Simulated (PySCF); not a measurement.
Compound: C4H7NO.
Numbering: `[CH2:1]=[C:2]([CH3:3])[NH:4][CH:5]=[O:6]` (hydrogens: H7, H8 on C1; H9, H10, H11 on C3; H12 on N4; H13 on C5)

Computed with core-valence-separated Tamm–Dancoff BHandHLYP/aug-pcX-1 (pcseg-1 on H) in PySCF, non-relativistic, gas phase, PBE0-D3(BJ)/def2-SVP geometry. Absolute energies from this functional tend to lie a few eV below measured edges; no shift was applied.

(1) List the carbon K-edge absorption lines.

(2) What does the N 1s absorption edge look like?

(3) List the oxygen K-edge absorption lines.

Results:

(1) 
```json
{"E (eV)": "282.88", "f": "0.0502", "core hole on": "C1", "main final orbital": "LUMO+1 (59 %)", "polarisation": "normal to the local trigonal plane"}
{"E (eV)": "283.99", "f": "0.0691", "core hole on": "C2", "main final orbital": "LUMO+1 (59 %)", "polarisation": "normal to the local trigonal plane"}
{"E (eV)": "284.73", "f": "0.0824", "core hole on": "C5", "main final orbital": "LUMO+1 (47 %)", "polarisation": "normal to the local trigonal plane"}
{"E (eV)": "285.30", "f": "0.0108", "core hole on": "C1", "main final orbital": "LUMO (65 %)", "polarisation": "in the local trigonal plane"}
{"E (eV)": "285.36", "f": "0.0005", "core hole on": "C3", "main final orbital": "LUMO+1 (84 %)", "polarisation": "–"}
{"E (eV)": "285.76", "f": "0.0084", "core hole on": "C3", "main final orbital": "LUMO+3 (39 %)", "polarisation": "–"}
{"E (eV)": "285.91", "f": "0.0228", "core hole on": "C1", "main final orbital": "LUMO+2 (36 %)", "polarisation": "in the local trigonal plane"}
{"E (eV)": "286.42", "f": "0.0281", "core hole on": "C3", "main final orbital": "LUMO+7 (30 %)", "polarisation": "–"}
{"E (eV)": "286.57", "f": "0.0291", "core hole on": "C3", "main final orbital": "LUMO+5 (57 %)", "polarisation": "–"}
{"E (eV)": "286.65", "f": "0.0054", "core hole on": "C3", "main final orbital": "LUMO (82 %)", "polarisation": "–"}
{"E (eV)": "286.73", "f": "0.0032", "core hole on": "C1", "main final orbital": "LUMO+3 (36 %)", "polarisation": "in the local trigonal plane"}
{"E (eV)": "286.90", "f": "0.0110", "core hole on": "C1", "main final orbital": "LUMO+5 (50 %)", "polarisation": "normal to the local trigonal plane"}
{"E (eV)": "287.20", "f": "0.0046", "core hole on": "C1", "main final orbital": "spread", "polarisation": "in the local trigonal plane"}
{"E (eV)": "287.22", "f": "0.0031", "core hole on": "C3", "main final orbital": "LUMO+8 (54 %)", "polarisation": "–"}
{"E (eV)": "287.40", "f": "0.0009", "core hole on": "C1", "main final orbital": "LUMO+5 (34 %)", "polarisation": "–"}
{"E (eV)": "287.42", "f": "0.0016", "core hole on": "C3", "main final orbital": "LUMO+6 (54 %)", "polarisation": "–"}
{"E (eV)": "287.45", "f": "0.0040", "core hole on": "C3", "main final orbital": "LUMO+2 (42 %)", "polarisation": "–"}
{"E (eV)": "287.62", "f": "0.0040", "core hole on": "C1", "main final orbital": "LUMO+10 (31 %)", "polarisation": "in the local trigonal plane"}
```

The first line with a tenth or more of the strongest one's intensity is at 282.88 eV (f = 0.050), with the hole on C1 (terminal =CH2 carbon), polarised normal to the local trigonal plane: a 1s→π* resonance. The strongest listed is at 284.73 eV (f = 0.082; C5, 1s→π*).

(2) 
```csv
E (eV),f,core hole on,main final orbital
400.25,0.0203,N4,LUMO+1 (60 %)
400.59,0.0257,N4,LUMO (67 %)
401.65,0.0149,N4,LUMO+1 (31 %)
402.89,0.0019,N4,LUMO+2 (62 %)
403.15,0.0026,N4,LUMO+3 (50 %)
403.40,0.0019,N4,LUMO+6 (55 %)
403.65,0.0085,N4,LUMO+7 (30 %)
```

The first line with a tenth or more of the strongest one's intensity is at 400.25 eV (f = 0.020), with the hole on N4 (amide nitrogen). The strongest listed is at 400.59 eV (f = 0.026; N4).

(3) 
```tsv
E (eV)	f	core hole on	main final orbital	polarisation
529.27	0.0436	O6	LUMO+1 (55 %)	normal to the local trigonal plane
533.18	0.0017	O6	LUMO (69 %)	in the local trigonal plane
533.76	0.0012	O6	LUMO+7 (33 %)	in the local trigonal plane
534.08	0.0019	O6	LUMO+2 (51 %)	in the local trigonal plane
534.33	0.0001	O6	LUMO+5 (43 %)	–
534.61	0.0011	O6	LUMO+6 (87 %)	normal to the local trigonal plane
534.77	0.0031	O6	LUMO+3 (41 %)	in the local trigonal plane
```

The first line with a tenth or more of the strongest one's intensity is at 529.27 eV (f = 0.044), with the hole on O6 (amide oxygen), polarised normal to the local trigonal plane: a 1s→π* resonance. It is also the strongest listed.

Roots within 0.03 eV whose holes lie on the same, on equivalent or on shared atoms are summed into one line, and the highest roots are left out, as the search may have cut off their partners. Final orbitals are the ground state's empty Kohn–Sham orbitals. A dash: too weak, shared between unlike atoms, or no plane or axis to refer to.

**Question.** What length of transition dipole belongs to the line at 286.42 eV?

**Answer.** From f = (2/3) ΔE |μ|² in atomic units, with ΔE = 10.526 Eh and f = 0.0281: |μ| = 0.063 au = 0.16 D.

Only the lowest roots of each edge were sought.

Conformer computed: `[CH2:1]=[C:2]([CH3:3])[NH:4][CH:5]=[O:6]`: C1–C2–N4–C5 180°, C2–N4–C5–O6 0°.

One conformer stands for the species.

The PySCF run behind this (13 atoms in its input) took 25 s on one thread of Intel Xeon Platinum 8488C, with a peak memory of 0.91 GiB. The host was shared with other jobs.
